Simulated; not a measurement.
Input file:

```yaml
crystal:
  periodic: [false, false, false]
  atoms:
    - {symbol: H, position_ang: [0.000000, 0.000000, -1.294333]}
    - {symbol: H, position_ang: [0.000000, 0.000000, -0.290333]}
    - {symbol: Br, position_ang: [0.000000, 0.000000, 1.584667]}
basis:
  gaussian: {orbitals: 6-31G}
magnetization: {spin_polarized: false, initial_magnetization: 1}
correlation: {method: fic_mrcisd_q, electrons: outside_noble_gas, active_space: {window: {electrons: 3, orbitals: 3}, states: [{multiplicity: 2, weights: [1, 1]}], root: 5}}
```

```sh
$ dft run in.yaml --threads 1 --pin off --events-out ev --progress --plain --max-ram 2393MiB
```

(1) One thing in this input was set wrong on purpose, beside settings that are merely unusual. What is the gravest fault, and what does the program do?

## Answers

(1) Root beyond the states. How the run ends: refused.
```
Error: the active space averages no state 5, counted from zero
```

Timing: the run behind this (3 atoms in its input) lasted 0.03 s of wall time on one thread of Arm Neoverse V1. The host was shared, and the program was a development build.
